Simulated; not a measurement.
Two isomers of C3H6OS: A = `COCC=S`, B = `C=C(S)OC`.

Calculated with an electronic-structure code (gas phase, PBE0-D4/def2-TZVP geometries, no zero-point term in ΔE). CBS: MP2 limit from def2 TZ/QZ plus the TZ coupled-cluster correction, frozen cores. Functionals use def2-TZVPP. B3LYP here is the variant with VWN-RPA as its local correlation; programs differ in this. Each species was taken in one conformer, which may not be the lowest.

(1) Which isomer does CCSD(T)/CBS put lower? Give the gap. (Best estimate.)

(2) Give E(B) − E(A) in kJ/mol with HF/def2-TZVPP, PBE0-D4, CCSD/def2-TZVPP, B3LYP-D4, ωB97M-V, PBE-D4, MP2/def2-TZVPP. (Estimate.)

Largest T1 diagnostic: 0.014.

## Answers

(1) The program gave: B, by 23.3 kJ/mol.

(2) The calculation gave: HF/def2-TZVPP -19.9, PBE0-D4 -31.9, CCSD/def2-TZVPP -21.0, B3LYP-D4 -29.0, ωB97M-V -28.6, PBE-D4 -32.9, MP2/def2-TZVPP -24.9. None reverses the order clearly.

Wall times of runs on species here (11 atoms): PBE-D4/def2-TZVPP single point (2 runs), 2 to 3.1 s each; PBE0-D4/def2-TZVP vibrational analysis, 2.9 min. They ran on 4 threads of Arm Neoverse V2 (where recorded). Some hosts were shared, so the times are rough. The program was a development build.
